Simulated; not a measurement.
# C4H5F: molecular dynamics

The plan is to follow the molecule's vibrations and see whether its bonds hold. The start is relaxed first. Runs: 150 steps of 1 fs under a Langevin thermostat at 700 K; 150 steps of 0.5 fs under a Langevin thermostat at 300 K. SMILES of the start: C=CC=CF.

All numbers below are computed with an electronic-structure code (RKS PBE/STO-3G).

## (1) The system as given

Bond lengths: C1–C2 1.273 Å, C2–C3 1.433 Å, C3–C4 1.430 Å, C4–F5 1.354 Å, C1–H6 1.093 Å, C1–H7 1.136 Å, C2–H8 1.133 Å, C3–H9 1.044 Å, C4–H10 1.018 Å. Angles: C1–C2–C3 120.9°, C1–C2–H8 120.5°, C3–C2–H8 118.6°, C2–C1–H6 127.2°, C2–C1–H7 120.4°, H6–C1–H7 112.4°, C2–C3–C4 120.1°, C2–C3–H9 120.2°, C4–C3–H9 119.6°, C3–C4–F5 116.1°, C3–C4–H10 127.9°, F5–C4–H10 116.0°.

Structure file:

```xyz
10

C    -1.3533    1.1823   -0.0770
C    -0.1659    0.7328    0.0206
C     0.0956   -0.6745   -0.0402
C     1.4357   -1.1603    0.0794
F     1.5905   -2.5037    0.0154
H    -2.2691    0.6036   -0.2232
H    -1.5491    2.3003   -0.0434
H     0.7083    1.4419    0.1468
H    -0.6941   -1.3527   -0.1158
H     2.2845   -0.6209    0.2404
```

## (2) Relaxing the start

File input.yaml:

```yaml
crystal:
  periodic: [false, false, false]
  atoms:
    - { symbol: C, position_ang: [-1.3533, 1.1823, -0.077] }
    - { symbol: C, position_ang: [-0.1659, 0.7328, 0.0206] }
    - { symbol: C, position_ang: [0.0956, -0.6745, -0.0402] }
    - { symbol: C, position_ang: [1.4357, -1.1603, 0.0794] }
    - { symbol: F, position_ang: [1.5905, -2.5037, 0.0154] }
    - { symbol: H, position_ang: [-2.2691, 0.6036, -0.2232] }
    - { symbol: H, position_ang: [-1.5491, 2.3003, -0.0434] }
    - { symbol: H, position_ang: [0.7083, 1.4419, 0.1468] }
    - { symbol: H, position_ang: [-0.6941, -1.3527, -0.1158] }
    - { symbol: H, position_ang: [2.2845, -0.6209, 0.2404] }
basis:
  gaussian: { orbitals: STO-3G }
hamiltonian:
  xc: pbe
relax:
  f_tol: 0.02
  max_steps: 40
scf:
  lower_state_search: "off"
```

Launch:

```
$ dft run input.yaml --threads 1 --pin off --max-ram 2048MiB --backend cpu --events-out ev --progress --plain --runs-dir out
```

Standard output, shortened:

```text
Warning: RAYON_NUM_THREADS=1 ignored (pool sized by the plan → 1); use --threads N
[...]
Functional definition: PBE
[...]
458 factors; integrals over basis functions are off by at most 1.5e-5 eV
[...]
mean field -6844.88563306 eV, -251.5449073849 hartree, gradient 3.5e-6 eV, S^2 0.000000; 0 other end points of the search recorded, 0 dependent functions left out
[...]
reference -6844.88565362 eV, -251.5449081403 hartree; 19, 19 occupied and 11, 11 virtual orbitals, 458 factors
relax step   1: F+E_penalty+E_count = -6844.88563306 eV  Δ(F+E_penalty+E_count) = +0.000e0 eV  max|allowed force component| = 7.330e0 eV/Å  Δτ_max = 0.0000 Å  (14 SCF iters, accepted)
[...]
relax step   6: F+E_penalty+E_count = -6845.73304562 eV  Δ(F+E_penalty+E_count) = -1.260e-4 eV  max|allowed force component| = 4.144e-2 eV/Å  Δτ_max = 0.0064 Å  (14 SCF iters, accepted)
[...]
relax step   7: F+E_penalty+E_count = -6845.73322909 eV  Δ(F+E_penalty+E_count) = -1.835e-4 eV  max|allowed force component| = 7.505e-3 eV/Å  Δτ_max = 0.0047 Å  (14 SCF iters, accepted)
Total energy: -6845.73324960 eV, -251.5760567180 hartree
Atom 0 at    -1.399159     1.268464    -0.082826 Å, force    -0.001565     0.002052     0.000169 eV/Å
Atom 1 at    -0.159242     0.728745     0.021928 Å, force     0.000208    -0.006195    -0.000259 eV/Å
Atom 2 at     0.127247    -0.713968    -0.025182 Å, force     0.003897     0.001701     0.000072 eV/Å
Atom 3 at     1.398718    -1.215206     0.084955 Å, force     0.004973    -0.002289     0.000532 eV/Å
Atom 4 at     1.690465    -2.551196     0.044189 Å, force    -0.003356     0.007505     0.000048 eV/Å
Atom 5 at    -2.294244     0.639789    -0.213686 Å, force    -0.000379     0.001246     0.000303 eV/Å
Atom 6 at    -1.561045     2.356609    -0.041213 Å, force     0.000766     0.000492    -0.000346 eV/Å
Atom 7 at     0.715491     1.393451     0.152414 Å, force    -0.000454     0.000924     0.000266 eV/Å
Atom 8 at    -0.720642    -1.408902    -0.154322 Å, force    -0.000458    -0.003010    -0.000230 eV/Å
Atom 9 at     2.285511    -0.548985     0.216744 Å, force    -0.003632    -0.002426    -0.000555 eV/Å
Dipole moment:     0.106966    -0.020827     0.010432 e Å
Checks for a lower state left out: stability, starts, cluster_reference, orbital_swaps, neighbouring_geometries, increment
```

Wall time 23 s (1 thread of an x86-64 CPU, shared host); peak memory 0.11 GiB.

Step by step:

```csv
step,energy from step 1 (eV),largest force component (eV/Å)
1,0.0000,7.3295
2,-0.8065,1.1641
3x,-0.7836,0.8698
4,-0.8438,0.2008
5,-0.8473,0.1026
6,-0.8474,0.0414
7,-0.8476,0.0075
```

Step 1 is the start. 1 step was tried and not accepted (marked x).

After: Bond lengths: C1–C2 1.356 Å, C2–C3 1.472 Å, C3–C4 1.371 Å, C4–F5 1.368 Å, C1–H6 1.102 Å, C1–H7 1.101 Å, C2–H8 1.106 Å, C3–H9 1.104 Å, C4–H10 1.117 Å. Angles: C1–C2–C3 124.4°, C1–C2–H8 119.5°, C3–C2–H8 116.0°, C2–C1–H6 121.7°, C2–C1–H7 121.7°, H6–C1–H7 116.7°, C2–C3–C4 122.4°, C2–C3–H9 118.1°, C4–C3–H9 119.4°, C3–C4–F5 123.5°, C3–C4–H10 121.8°, F5–C4–H10 114.6°.

## (3) Run 1

150 steps of 1 fs under a Langevin thermostat at 700 K, from the relaxed start.

File input.yaml:

```yaml
crystal:
  periodic: [false, false, false]
  atoms:
    - { symbol: C, position_ang: [-1.399159, 1.268464, -0.082826] }
    - { symbol: C, position_ang: [-0.159242, 0.728745, 0.021928] }
    - { symbol: C, position_ang: [0.127247, -0.713968, -0.025182] }
    - { symbol: C, position_ang: [1.398718, -1.215206, 0.084955] }
    - { symbol: F, position_ang: [1.690465, -2.551196, 0.044189] }
    - { symbol: H, position_ang: [-2.294244, 0.639789, -0.213686] }
    - { symbol: H, position_ang: [-1.561045, 2.356609, -0.041213] }
    - { symbol: H, position_ang: [0.715491, 1.393451, 0.152414] }
    - { symbol: H, position_ang: [-0.720642, -1.408902, -0.154322] }
    - { symbol: H, position_ang: [2.285511, -0.548985, 0.216744] }
basis:
  gaussian: { orbitals: STO-3G }
hamiltonian:
  xc: pbe
md:
  timestep: 1.0
  n_steps: 150
  ensemble: nvt_langevin
  temperature: 700.0
  initial_velocities: maxwell_boltzmann
  seed: 843567
  friction: 0.02
scf:
  lower_state_search: "off"
```

Launch:

```
$ dft run input.yaml --threads 1 --pin off --max-ram 2048MiB --backend cpu --events-out ev --progress --plain --runs-dir out
```

Standard output, shortened:

```text
Warning: RAYON_NUM_THREADS=1 ignored (pool sized by the plan → 1); use --threads N
[...]
[... 1 set-up line as earlier in the session ...]
[...]
457 factors; integrals over basis functions are off by at most 1.6e-5 eV
[...]
mean field -6845.73323034 eV, -251.5760560102 hartree, gradient 2.5e-6 eV, S^2 0.000000; 0 other end points of the search recorded, 0 dependent functions left out
[...]
reference -6845.73325085 eV, -251.5760567640 hartree; 19, 19 occupied and 11, 11 virtual orbitals, 457 factors
md step     0: t =     0.00 fs  T =   630.0 K  F+E_penalty+E_count = -6845.73323034 eV  E_kin = 0.814338 eV  (14 SCF iters)
[...]
md step    18: t =    18.00 fs  T =   403.9 K  F+E_penalty+E_count = -6845.19331701 eV  E_kin = 0.522065 eV  (22 SCF iters)
[...]
md step    36: t =    36.00 fs  T =   509.1 K  F+E_penalty+E_count = -6845.18918963 eV  E_kin = 0.658070 eV  (21 SCF iters)
[...]
md step    54: t =    54.00 fs  T =   489.6 K  F+E_penalty+E_count = -6845.29112308 eV  E_kin = 0.632880 eV  (21 SCF iters)
[...]
md step    72: t =    72.00 fs  T =   526.8 K  F+E_penalty+E_count = -6845.12810704 eV  E_kin = 0.680921 eV  (21 SCF iters)
md step    73: t =    73.00 fs  T =   526.6 K  F+E_penalty+E_count = -6845.10679162 eV  E_kin = 0.680620 eV  (22 SCF iters)
```

## (4) More of the same log: dynamics from the start

The log, continued, shortened:

```text
md step    74: t =    74.00 fs  T =   410.2 K  F+E_penalty+E_count = -6845.10166552 eV  E_kin = 0.530273 eV  (21 SCF iters)
[...]
md step    93: t =    93.00 fs  T =   491.0 K  F+E_penalty+E_count = -6845.30504917 eV  E_kin = 0.634708 eV  (20 SCF iters)
[...]
md step   112: t =   112.00 fs  T =   341.8 K  F+E_penalty+E_count = -6845.12643637 eV  E_kin = 0.441755 eV  (21 SCF iters)
[...]
md step   131: t =   131.00 fs  T =   615.9 K  F+E_penalty+E_count = -6845.14415775 eV  E_kin = 0.796080 eV  (21 SCF iters)
[...]
md step   149: t =   149.00 fs  T =   439.9 K  F+E_penalty+E_count = -6845.05490368 eV  E_kin = 0.568671 eV  (21 SCF iters)
[...]
md step   150: t =   150.00 fs  T =   409.9 K  F+E_penalty+E_count = -6845.07460745 eV  E_kin = 0.529892 eV  (21 SCF iters)
Total energy: -6845.07462801 eV, -251.5518528211 hartree
[...]
Atom 1 at    -0.110227     0.609179     0.069413 Å, force    -0.500120     0.482700    -0.415468 eV/Å
Atom 2 at     0.042556    -0.840508    -0.044218 Å, force    -1.018583    -2.025356    -2.513764 eV/Å
Atom 3 at     1.189575    -1.542570     0.257732 Å, force    -1.407646     1.931720     0.366450 eV/Å
Atom 4 at     1.334240    -2.814135    -0.201086 Å, force     0.864493    -0.283045     0.439615 eV/Å
Atom 5 at    -1.481466     0.630852    -1.529824 Å, force     0.036558    -0.164601    -0.296264 eV/Å
Atom 6 at    -0.936793     2.313201    -1.110660 Å, force     0.086465     0.716998     0.630409 eV/Å
Atom 7 at     0.473331     1.098576     0.867803 Å, force     0.200996     0.371796    -0.215181 eV/Å
Atom 8 at    -0.632635    -1.378286    -0.843449 Å, force     0.885012     1.091519     1.753542 eV/Å
Atom 9 at     1.909563    -0.924813     0.860827 Å, force     0.748027    -1.343603    -0.027198 eV/Å
Dipole moment:     0.128180    -0.019176     0.016416 e Å
Checks for a lower state left out: stability, starts, cluster_reference, orbital_swaps, neighbouring_geometries, increment
```

Wall time 7.3 min (1 thread of an x86-64 CPU, shared host); peak memory 0.09 GiB.

## (5) Frames and traces

The trajectory, every 11 steps (energies from step 0):

```csv
time (fs),T (K),potential energy change (meV/atom)
0.0,630,0.0
11.0,481,35.7
22.0,397,53.3
33.0,489,69.0
44.0,436,67.6
55.0,534,33.6
66.0,463,53.7
77.0,481,65.8
88.0,498,48.2
99.0,494,42.8
110.0,348,69.3
121.0,297,66.7
132.0,675,56.5
143.0,680,57.2
150.0,410,65.9
```

time (fs), T (K) and a bar:
```
      0.0        630 ##########################
      7.0        324 ###
     13.0        412 ##########
     20.0        517 ##################
     26.0        541 ###################
     33.0        489 ################
     39.0        606 ########################
     46.0        542 ####################
     52.0        569 ######################
     59.0        476 ###############
     65.0        478 ###############
     72.0        527 ##################
     78.0        528 ##################
     85.0        562 #####################
     91.0        423 ###########
     98.0        498 ################
    104.0        438 ############
    111.0        290 #
    117.0        412 ##########
    124.0        284 
    130.0        562 #####################
    137.0        560 #####################
    143.0        680 ##############################
    150.0        410 ##########
```

Maxima of the velocity power spectrum (cm⁻¹, relative height; resolution about 440 cm⁻¹): 440 (54), 1220 (100), 3560 (38).

## (6) Snapshots as a file

Positions (Å) and forces (eV/Å):

```xyz
10
time_fs=19.0 T=460 dE=0.4737
C    -1.266    1.279   -0.282   -1.087    0.788    0.257
C    -0.076    0.760    0.021   -0.943   -2.187   -0.501
C     0.129   -0.717   -0.043   -0.452   -0.278   -0.098
C     1.377   -1.313    0.166   -1.385    1.536   -0.876
F     1.655   -2.634    0.047    0.018   -0.482    0.152
H    -2.090    0.659   -0.537   -1.162   -1.382   -0.562
H    -1.622    2.298   -0.162    0.670    0.908    0.015
H     0.671    1.431    0.308    2.443    1.362    0.842
H    -0.876   -1.234   -0.280    1.896    0.085    0.445
H     2.258   -0.621    0.241    0.002   -0.349    0.328
10
time_fs=38.0 T=676 dE=0.4561
C    -1.135    1.286   -0.399    0.594   -0.588    0.011
C    -0.053    0.657    0.083   -0.763   -1.554   -0.594
C     0.147   -0.796   -0.053    0.862   -0.874   -0.112
C     1.415   -1.263    0.218    0.031   -1.816    0.160
F     1.625   -2.648    0.023    0.505    1.860    0.471
H    -1.883    0.780   -0.973   -1.012   -0.800   -0.401
H    -1.216    2.331   -0.370   -0.245    2.399    0.194
H     0.801    1.159    0.523    0.414    0.710    0.490
H    -0.563   -1.605   -0.446    0.379    1.608    0.398
H     2.262   -0.622    0.665   -0.765   -0.946   -0.618
10
time_fs=56.0 T=610 dE=0.3027
C    -1.067    1.416   -0.426    0.691    0.303    1.191
C    -0.101    0.655    0.141    0.908   -1.457    0.010
C     0.178   -0.791   -0.097   -0.438   -0.295    0.425
C     1.357   -1.419    0.256    0.643    2.059    0.891
F     1.678   -2.710    0.049   -0.219   -1.142   -0.342
H    -1.962    1.080   -0.930   -0.301   -0.584   -0.811
H    -1.020    2.479   -0.203   -0.315    0.669    0.125
H     0.653    1.062    0.847   -0.060    0.681   -0.483
H    -0.644   -1.408   -0.496    0.064   -0.052   -0.411
H     2.220   -0.865    0.781   -0.975   -0.183   -0.595
10
time_fs=75.0 T=445 dE=0.6206
C    -1.080    1.441   -0.290   -0.876   -0.342   -1.323
C    -0.098    0.675    0.226    1.370   -0.049    0.596
C     0.155   -0.760   -0.119   -1.971    1.289   -1.912
C     1.257   -1.455    0.295    0.788    0.659   -0.087
F     1.607   -2.757    0.034   -0.378    0.396   -0.053
H    -1.671    1.123   -1.150   -0.369   -1.111   -0.185
H    -1.449    2.439   -0.079    0.904    0.940    1.014
H     0.641    1.134    0.904   -0.186    0.011    0.576
H    -0.647   -1.008   -0.891    1.073   -1.109    1.091
H     2.062   -0.828    0.788   -0.355   -0.684    0.283
10
time_fs=94.0 T=472 dE=0.4491
C    -0.983    1.349   -0.375   -2.685   -0.927   -2.328
C    -0.050    0.653    0.258    0.971    0.152    1.587
C     0.256   -0.726   -0.098   -0.937   -0.510   -0.146
C     1.321   -1.421    0.365   -0.316   -2.298   -0.559
F     1.464   -2.770   -0.070    0.395    2.038    1.160
H    -1.628    0.846   -1.157    0.894    0.339    0.448
H    -1.366    2.323   -0.164    0.088    1.471    0.739
H     0.450    1.119    1.138    0.329   -0.225   -0.424
H    -0.515   -1.283   -0.679    0.504    0.404   -0.327
H     1.948   -0.984    1.170    0.756   -0.444   -0.151
10
time_fs=112.0 T=342 dE=0.6068
C    -1.021    1.308   -0.561    0.673   -0.006    0.912
C    -0.086    0.695    0.244   -0.313   -0.943   -0.614
C     0.261   -0.769    0.040    1.107    0.659   -0.377
C     1.401   -1.511    0.392   -2.795   -0.853   -1.816
F     1.386   -2.803   -0.106    0.125   -0.217   -0.071
H    -1.585    0.814   -1.384    0.350    0.081    0.403
H    -1.229    2.374   -0.360   -0.203   -0.087   -0.280
H     0.408    1.298    1.059   -0.193   -0.619   -0.608
H    -0.346   -1.314   -0.762    0.331    0.604    1.166
H     2.342   -1.402    0.905    0.917    1.381    1.284
10
time_fs=131.0 T=616 dE=0.5891
C    -0.978    1.221   -0.687    0.036    0.946   -0.022
C    -0.111    0.670    0.231   -0.847    0.611   -0.810
C     0.203   -0.731    0.039    0.373   -3.635   -0.411
C     1.311   -1.554    0.346   -1.552    2.294    0.700
F     1.344   -2.803   -0.160    0.125   -1.206   -0.252
H    -1.378    0.721   -1.621    0.467   -0.015    1.188
H    -1.273    2.293   -0.622    0.141   -0.341    0.106
H     0.324    1.264    1.070   -0.130   -0.186   -0.416
H    -0.615   -1.343   -0.525    1.510    1.245    0.435
H     2.130   -1.336    1.091   -0.122    0.287   -0.518
10
time_fs=150.0 T=410 dE=0.6586
C    -0.875    1.256   -0.862    0.105   -0.778    0.278
C    -0.110    0.609    0.069   -0.500    0.483   -0.415
C     0.043   -0.841   -0.044   -1.019   -2.025   -2.514
C     1.190   -1.543    0.258   -1.408    1.932    0.366
F     1.334   -2.814   -0.201    0.865   -0.283    0.440
H    -1.482    0.631   -1.530    0.037   -0.165   -0.296
H    -0.937    2.313   -1.111    0.086    0.717    0.630
H     0.473    1.099    0.868    0.201    0.372   -0.215
H    -0.633   -1.378   -0.843    0.885    1.091    1.754
H     1.910   -0.925    0.861    0.748   -1.344   -0.027
```

Reading of run 1. Against a set 700 K the second half averages 484 K with a spread of 120 K; 57 meV/atom has gone into potential energy, and a thermostat that acts over some 50 fs has not made it up in 150 fs. The bonding pattern survives the run.

[end of part 1 of 2]
